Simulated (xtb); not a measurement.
A run for xtb: GFN2-xTB on C2H2 (SMILES C#C), a point of a bond scan (R = 2.094 Å).

```
$ xtb mol.xyz --gfn 2 --sp --chrg 0 --uhf 0
4

C     -0.00000000    -0.00000000    -0.59839536
C      0.00000000     0.00000000     1.49598840
H     -0.00000000    -0.00000000    -1.66106504
H      0.00000000     0.00000000     2.55865808
```

Give the final energy of this run.

-4.8033 hartree.
